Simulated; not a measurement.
**Nudged elastic band run: BFH2**

Input file:

```yaml
crystal:
  periodic: [false, false, false]
  atoms:
    - { symbol: B, position_ang: [0.320963, 0.0, 0.185327] }
    - { symbol: H, position_ang: [0.271545, 0.0, 1.390904] }
    - { symbol: H, position_ang: [1.340341, 0.0, -0.460216] }
    - { symbol: F, position_ang: [-0.832948, 0.0, -0.480915] }
basis:
  gaussian: { orbitals: cc-pVDZ }
hamiltonian:
  xc: b3lyp
  dispersion: d4
neb:
  order_check: false
  images: 5
  f_tol: 0.05
  max_iterations: 60
  final_atoms:
    - { symbol: B, position_ang: [-1.61878857, 3.17e-06, -1.12835267] }
    - { symbol: H, position_ang: [1.45349715, -1.12e-06, 0.85921187] }
    - { symbol: H, position_ang: [2.21023098, -1.12e-06, 0.93912943] }
    - { symbol: F, position_ang: [-0.94503856, -9.4e-07, -0.03488864] }
  initial_path:
    images:
      - { positions_ang: [[0.320963, 0.0, 0.185327], [0.271545, 0.0, 1.390904], [1.340341, 0.0, -0.460216], [-0.832948, 0.0, -0.480915]] }
      - { positions_ang: [[0.21397552, 0.0, 0.12355116], [0.47069616, 0.0, 1.28890305], [1.35156072, 0.0, -0.2367433], [-0.93633139, 0.0, -0.54061091]] }
      - { positions_ang: [[0.10698804, 0.0, 0.06177531], [0.66984732, 0.0, 1.18690209], [1.36278043, 0.0, -0.01327059], [-1.03971479, 0.0, -0.60030681]] }
      - { positions_ang: [[5.5e-07, 0.0, -5.3e-07], [0.86899847, 0.0, 1.08490114], [1.37400015, 0.0, 0.21020211], [-1.14309818, 0.0, -0.66000272]] }
      - { positions_ang: [[-0.53959582, 1.06e-06, -0.37611791], [1.06383137, -3.7e-07, 1.00967138], [1.65274376, -3.7e-07, 0.45317788], [-1.0770783, -3.1e-07, -0.45163136]] }
      - { positions_ang: [[-1.0791922, 2.11e-06, -0.75223529], [1.25866426, -7.4e-07, 0.93444163], [1.93148737, -7.4e-07, 0.69615366], [-1.01105843, -6.3e-07, -0.24326]] }
      - { positions_ang: [[-1.61878857, 3.17e-06, -1.12835267], [1.45349715, -1.12e-06, 0.85921187], [2.21023098, -1.12e-06, 0.93912943], [-0.94503856, -9.4e-07, -0.03488864]] }
```

Run as:

```bash
$ dft run input.yaml --threads 1 --pin off --max-ram 2048MiB --backend cpu --events-out ev --progress --plain --runs-dir out
```

Output, in part (warnings, iteration lines, the closing report on the highest movable image, with atoms numbered from 0):

```
NEB end point (image 0): max|allowed force component| = 2.693e-2 eV/Å (the criterion of neb.relax_end_points is 1.000e-2)
NEB end point (image 6): max|allowed force component| = 1.029e-2 eV/Å (the criterion of neb.relax_end_points is 1.000e-2)
NEB iter   1: max|band force component| = 7.328e2 eV/Å  barrier→ = 142.9224 eV  barrier← = 140.4852 eV  Δτ_max = 0.1896 Å  (180 SCF iters)
NEB iter   2: max|band force component| = 4.152e2 eV/Å  barrier→ = 75.5259 eV  barrier← = 73.0888 eV  Δτ_max = 0.2000 Å  (144 SCF iters)
NEB iter   3: max|band force component| = 1.826e2 eV/Å  barrier→ = 32.7072 eV  barrier← = 30.2701 eV  Δτ_max = 0.2000 Å  (133 SCF iters)
NEB iter   4: max|band force component| = 8.980e1 eV/Å  barrier→ = 16.2415 eV  barrier← = 13.8043 eV  Δτ_max = 0.1998 Å  (122 SCF iters)
NEB iter   5: max|band force component| = 3.825e1 eV/Å  barrier→ = 8.0025 eV  barrier← = 5.5653 eV  Δτ_max = 0.1998 Å  (120 SCF iters)
NEB iter   6: max|band force component| = 2.254e1 eV/Å  barrier→ = 5.3128 eV  barrier← = 2.8756 eV  Δτ_max = 0.2000 Å  (122 SCF iters)
NEB iter   7: max|band force component| = 1.192e1 eV/Å  barrier→ = 4.9697 eV  barrier← = 2.5325 eV  Δτ_max = 0.2000 Å  (121 SCF iters)
NEB iter   8: max|band force component| = 1.335e1 eV/Å  barrier→ = 4.7071 eV  barrier← = 2.2700 eV  Δτ_max = 0.1010 Å  (125 SCF iters)
NEB iter   9: max|band force component| = 4.938e0 eV/Å  barrier→ = 3.6059 eV  barrier← = 1.1688 eV  Δτ_max = 0.1994 Å  (119 SCF iters)
NEB iter  10: max|band force component| = 4.591e0 eV/Å  barrier→ = 3.9864 eV  barrier← = 1.5493 eV  Δτ_max = 0.1977 Å  (121 SCF iters)
NEB iter  11: max|band force component| = 5.359e0 eV/Å  barrier→ = 4.1836 eV  barrier← = 1.7465 eV  Δτ_max = 0.1010 Å  (128 SCF iters)
NEB iter  12: max|band force component| = 2.165e0 eV/Å  barrier→ = 4.1595 eV  barrier← = 1.7224 eV  Δτ_max = 0.1968 Å  (117 SCF iters)
NEB iter  13: max|band force component| = 1.870e0 eV/Å  barrier→ = 4.1765 eV  barrier← = 1.7393 eV  Δτ_max = 0.1968 Å  (123 SCF iters)
NEB iter  14: max|band force component| = 9.284e-1 eV/Å  barrier→ = 4.1646 eV  barrier← = 1.7274 eV  Δτ_max = 0.1988 Å  (111 SCF iters)
NEB iter  15: max|band force component| = 1.521e0 eV/Å  barrier→ = 4.1095 eV  barrier← = 1.6723 eV  Δτ_max = 0.1007 Å  (118 SCF iters)
NEB iter  16: max|band force component| = 1.470e0 eV/Å  barrier→ = 4.1251 eV  barrier← = 1.6880 eV  CI = image 1  Δτ_max = 0.1935 Å  (109 SCF iters)
NEB iter  17: max|band force component| = 5.574e-1 eV/Å  barrier→ = 4.1337 eV  barrier← = 1.6966 eV  CI = image 1  Δτ_max = 0.0513 Å  (119 SCF iters)
NEB iter  18: max|band force component| = 1.837e-1 eV/Å  barrier→ = 4.1431 eV  barrier← = 1.7060 eV  CI = image 1  Δτ_max = 0.1931 Å  (110 SCF iters)
NEB iter  19: max|band force component| = 4.671e0 eV/Å  barrier→ = 4.1435 eV  barrier← = 1.7064 eV  CI = image 1  Δτ_max = 0.0994 Å  (113 SCF iters)
NEB iter  20: max|band force component| = 1.902e0 eV/Å  barrier→ = 4.1430 eV  barrier← = 1.7059 eV  CI = image 1  Δτ_max = 0.2000 Å  (108 SCF iters)
NEB iter  21: max|band force component| = 2.054e0 eV/Å  barrier→ = 4.1430 eV  barrier← = 1.7058 eV  CI = image 1  Δτ_max = 0.0871 Å  (112 SCF iters)
NEB iter  22: max|band force component| = 3.985e-1 eV/Å  barrier→ = 4.1429 eV  barrier← = 1.7058 eV  CI = image 1  Δτ_max = 0.0998 Å  (101 SCF iters)
NEB iter  23: max|band force component| = 5.088e-2 eV/Å  barrier→ = 4.1429 eV  barrier← = 1.7058 eV  CI = image 1  Δτ_max = 0.0684 Å  (103 SCF iters)
NEB iter  24: max|band force component| = 1.878e-1 eV/Å  barrier→ = 4.1429 eV  barrier← = 1.7058 eV  CI = image 1  Δτ_max = 0.0345 Å  (98 SCF iters)
NEB iter  25: max|band force component| = 7.005e-2 eV/Å  barrier→ = 4.1429 eV  barrier← = 1.7058 eV  CI = image 1  Δτ_max = 0.0688 Å  (100 SCF iters)
NEB iter  26: max|band force component| = 1.343e-2 eV/Å  barrier→ = 4.1429 eV  barrier← = 1.7058 eV  CI = image 1  Δτ_max = 0.0000 Å  (201 SCF iters)
Total energy: -3422.62663155 eV, -125.7792087699 hartree
Atom 0 at     0.232497    -0.000902    -0.418179 Å, force    -0.000016    -0.000000    -0.000035 eV/Å
Atom 1 at     0.660884     0.001296     1.190291 Å, force     0.000030     0.000000     0.000056 eV/Å
Atom 2 at     1.278248    -0.000920     0.215724 Å, force    -0.000072     0.000000    -0.000018 eV/Å
Atom 3 at    -1.071729     0.000526    -0.352737 Å, force     0.000057    -0.000000    -0.000003 eV/Å
Dipole moment:     0.034136     0.000000     0.021167 e Å
```

The run converged. Beside the main top the profile has a ripple of under 15 meV (maxima at images 1, 5), which may be a very shallow well or noise. Neighbouring images differ by up to 4.1 eV, so the band resolves the path poorly. A vibrational analysis at the climbing image gives one clearly imaginary mode, 1574i cm⁻¹: a first-order saddle point. The orbitals stay closed-shell, which can raise the energy where a bond breaks towards radicals; this wasn't checked here.

Final band (atoms are numbered from 1 in the order of the input):

| image | path coordinate (Å) | energy (eV) | B1–H2 (Å) | B1–H3 (Å) | H2–H3 (Å) |
| --- | --- | --- | --- | --- | --- |
| 0 | 0.00 | 0.00 | 1.21 | 1.21 | 2.14 |
| 1 | 1.05 | 4.14 | 1.66 | 1.22 | 1.15 |
| 2 | 2.24 | 2.48 | 2.95 | 2.57 | 0.76 |
| 3 | 3.44 | 2.44 | 3.53 | 4.15 | 0.76 |
| 4 | 4.64 | 2.45 | 3.45 | 2.89 | 0.76 |
| 5 | 5.83 | 2.46 | 3.47 | 4.02 | 0.76 |
| 6 | 7.03 | 2.44 | 3.66 | 4.35 | 0.76 |

Time of the run: 77 s on 1 thread of Intel(R) Xeon(R) Platinum 8259CL CPU @ 2.50GHz (Skylake/Cascade Lake), on a shared host, peak memory 0.1 GiB.
